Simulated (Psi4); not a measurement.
# BPH4F− (SMILES F[BH2-]P): HF/jun-cc-pVTZ (density fitting)

What is the energy difference between two shapes of BPH4F− at HF/jun-cc-pVTZ (density fitting)? 

The calculation is run with Psi4 1.11.

1 further run of the same task is left out (it didn't finish).

## 1. The system as given

The species is BPH4F− (7 atoms), meant as a singlet with charge -1. SMILES: `F[BH2-]P`. The shape is that of a GFN2-xTB optimisation. This is one conformer, not always the lowest.

Bond lengths: F1–B2 1.417 Å, B2–P3 2.025 Å, B2–H4 1.213 Å, B2–H5 1.211 Å, P3–H6 1.384 Å, P3–H7 1.384 Å. Angles: F1–B2–P3 109.2°, F1–B2–H4 109.7°, F1–B2–H5 109.7°, P3–B2–H4 106.6°, P3–B2–H5 108.5°, B2–P3–H6 98.5°, B2–P3–H7 95.7°, H4–B2–H5 113.1°, H6–P3–H7 91.0°.

## 2. The charge distribution at HF/jun-cc-pVTZ (density fitting)

The input, bfh4p.json:

```json
{
 "schema_name": "qcschema_input",
 "schema_version": 1,
 "molecule": {
  "schema_name": "qcschema_molecule",
  "schema_version": 2,
  "symbols": ["F", "B", "P", "H", "H", "H", "H"],
  "geometry": [-3.28540225, -1.35595408, 0.59004809, -1.12691928, -0.57347519, -0.78761895, 1.8519505, -0.29553427, 1.59782013, -0.57729243, -2.16987802, -2.33878174, -1.50701879, 1.48409641, -1.71524771, 1.22274729, 1.96973713, 2.74191702, 3.42193496, 0.94098912, -0.08813683],
  "molecular_charge": -1,
  "molecular_multiplicity": 1,
  "fix_symmetry": "c1"
 },
 "driver": "energy",
 "model": {
  "method": "scf",
  "basis": "jun-cc-pVTZ"
 },
 "keywords": {
  "scf_type": "df",
  "scf_properties": ["DIPOLE", "MBIS_CHARGES", "MULLIKEN_CHARGES"]
 }
}
```

The run is started by

```
psi4 --qcschema bfh4p.json -n 1 --memory 1600MB
```

stdout:

```text
[...]
  Running in c1 symmetry.
[...]
  Nuclear repulsion =   93.969401532865234
[...]
  Multiplicity = 1
[...]
  Nalpha       = 17
  Nbeta        = 17
[...]
    Number of basis functions: 177
[...]
   @DF-RHF iter   1:  -467.19616316465107   -7.95488e-01   2.44805e-03 DIIS/ADIIS
[...]
   @DF-RHF iter   8:  -467.30797137259634   -9.66374e-08   3.55733e-07 DIIS
[...]
    Orbital Energies [Eh]
    ---------------------
    Doubly Occupied:
       1A    -79.715846     2A    -26.036085     3A     -7.386878
       4A     -7.262248     5A     -5.156476     6A     -5.155846
       7A     -5.154561     8A     -1.335816     9A     -0.651976
      10A     -0.520565    11A     -0.431360    12A     -0.426607
      13A     -0.372738    14A     -0.321400    15A     -0.251006
      16A     -0.206041    17A     -0.137867
[...]
  @DF-RHF Final Energy:  -467.30797137259634
   => Energetics <=
    Nuclear Repulsion Energy =             93.9694015328652341
    One-Electron Energy =                -841.5081731272592833
    Two-Electron Energy =                 280.2308002217976650
    Total Energy =                       -467.3079713725963416
[...]
 Multipole Moments:
 ------------------------------------------------------------------------------------
     Multipole            Electronic (a.u.)      Nuclear  (a.u.)        Total (a.u.)
 ------------------------------------------------------------------------------------
 L = 1.  Multiply by 2.5417464519 to convert [e a0] to [Debye]
 Dipole X            :         -2.4826760            2.6902600            0.2075840
 Dipole Y            :         -2.2934395            2.5099616            0.2165221
 Dipole Z            :          2.1250906           -1.7539955            0.3710951
 Magnitude           :                                                    0.4771629
[...]
  Mulliken Charges: (a.u.)
   Center  Symbol    Alpha    Beta     Spin     Total
       1     F     4.72160  4.72160  0.00000 -0.44320
       2     B     2.45793  2.45793  0.00000  0.08413
       3     P     7.66293  7.66293  0.00000 -0.32586
       4     H     0.56009  0.56009  0.00000 -0.12017
       5     H     0.55997  0.55997  0.00000 -0.11995
       6     H     0.51972  0.51972  0.00000 -0.03943
       7     H     0.51776  0.51776  0.00000 -0.03551
   Total alpha = 17.00000, Total beta = 17.00000, Total charge = -1.00000
[...]
```

The result, in JSON:

```text
{
 "driver": "energy",
 "model": {
  "method": "scf",
  "basis": "jun-cc-pVTZ"
 },
 "success": true,
 "return_result": -467.30797137259634,
 "properties": {
  "calcinfo_nbasis": 177,
  "calcinfo_nmo": 177,
  "calcinfo_nalpha": 17,
  "calcinfo_nbeta": 17,
  "calcinfo_natom": 7,
  "nuclear_repulsion_energy": 93.96940153286523,
  "return_energy": -467.30797137259634,
  "scf_one_electron_energy": -841.5081731272593,
  "scf_two_electron_energy": 280.23080022179767,
  "scf_dipole_moment": [0.2075839676362472, 0.21652207561649117, 0.37109505464401815],
  "scf_total_energy": -467.30797137259634,
  "scf_iterations": 8
 }
}
```

Wall time 8.1 s (1 thread of Intel Xeon 6975P-C (Granite Rapids), shared host); peak memory 0.39 GiB.

Atomic charges (e):

```tsv
atom	MBIS	Mulliken
F1	-0.463	-0.443
B2	+0.525	+0.084
P3	-0.469	-0.326
H4	-0.288	-0.120
H5	-0.296	-0.120
H6	-0.006	-0.039
H7	-0.002	-0.036
```

## 3. The distorted shape at the same level

The input, calc.dat:

```
memory 1600 mb

molecule molecule1 {
  -1 1
  F     -1.708981    -0.695619     0.316448
  B     -0.589971    -0.290386    -0.434809
  P      0.975023    -0.166100     0.843865
  H     -0.324480    -1.141943    -1.224346
  H     -0.790210     0.791518    -0.892729
  H      0.677735     1.026618     1.454517
  H      1.841210     0.507193    -0.049591
  symmetry c1
}

set basis jun-cc-pVTZ
set scf_type df

result, w = energy('scf', return_wfn=True)
oeprop(w, 'DIPOLE', 'MBIS_CHARGES', 'MULLIKEN_CHARGES', title='SCF')
```

The run is started by

```
psi4 -n 1 calc.dat calc.out
```

calc.out:

```text
[...]
  Running in c1 symmetry.
[...]
  Nuclear repulsion =   94.533368785463708
[...]
  Multiplicity = 1
[...]
  Nalpha       = 17
  Nbeta        = 17
[...]
    Number of basis functions: 177
[...]
   @DF-RHF iter   1:  -467.19201095384341   -7.77667e-01   2.47150e-03 DIIS/ADIIS
[...]
   @DF-RHF iter   8:  -467.30643293816928   -9.35961e-08   3.51701e-07 DIIS
[...]
    Orbital Energies [Eh]
    ---------------------
    Doubly Occupied:
       1A    -79.715280     2A    -26.034641     3A     -7.380657
       4A     -7.261341     5A     -5.155508     6A     -5.154882
       7A     -5.153620     8A     -1.337331     9A     -0.648815
      10A     -0.522827    11A     -0.433862    12A     -0.427695
      13A     -0.373902    14A     -0.315491    15A     -0.252078
      16A     -0.208313    17A     -0.135698
[...]
  @DF-RHF Final Energy:  -467.30643293816928
   => Energetics <=
    Nuclear Repulsion Energy =             94.5333687854637077
    One-Electron Energy =                -842.6557700179187123
    Two-Electron Energy =                 280.8159682942857103
    Total Energy =                       -467.3064329381692801
[...]
 Multipole Moments:
 ------------------------------------------------------------------------------------
     Multipole            Electronic (a.u.)      Nuclear  (a.u.)        Total (a.u.)
 ------------------------------------------------------------------------------------
 L = 1.  Multiply by 2.5417464519 to convert [e a0] to [Debye]
 Dipole X            :         -2.5509914            2.6995828            0.1485914
 Dipole Y            :         -2.2806572            2.4875460            0.2068888
 Dipole Z            :          2.0574958           -1.7101989            0.3472970
 Magnitude           :                                                    0.4306943
[...]
  Mulliken Charges: (a.u.)
   Center  Symbol    Alpha    Beta     Spin     Total
       1     F     4.71877  4.71877  0.00000 -0.43754
       2     B     2.46181  2.46181  0.00000  0.07639
       3     P     7.66276  7.66276  0.00000 -0.32552
       4     H     0.55616  0.55616  0.00000 -0.11231
       5     H     0.55674  0.55674  0.00000 -0.11348
       6     H     0.51782  0.51782  0.00000 -0.03565
       7     H     0.52594  0.52594  0.00000 -0.05188
   Total alpha = 17.00000, Total beta = 17.00000, Total charge = -1.00000
[...]
```

Run time: 8.1 s. Hardware: 1 thread of Intel Xeon 6975P-C (Granite Rapids), shared host; peak memory 0.39 GiB.

Atomic charges (e):

```tsv
atom	MBIS	Mulliken
F1	-0.461	-0.438
B2	+0.526	+0.076
P3	-0.471	-0.326
H4	-0.284	-0.112
H5	-0.293	-0.113
H6	-0.005	-0.036
H7	-0.013	-0.052
```

## 4. Outcome

Level: HF/jun-cc-pVTZ (density fitting).

```
                                                              quantity          value
                                             first shape: total energy  -467.30797 Eh
                                              first shape: HOMO energy       -3.75 eV
                                              first shape: LUMO energy        4.04 eV
    first shape: HOMO–LUMO gap (to an unbound level, set by the basis)        7.79 eV
                                         distorted shape: total energy  -467.30643 Eh
                                          distorted shape: HOMO energy       -3.69 eV
                                          distorted shape: LUMO energy        4.04 eV
distorted shape: HOMO–LUMO gap (to an unbound level, set by the basis)        7.74 eV
                                energy change with the atoms displaced       0.042 eV
```

With the atoms displaced the energy rises by 0.04 eV (4.0 kJ/mol). The first shape isn't relaxed at this level, so the change isn't measured from a minimum.
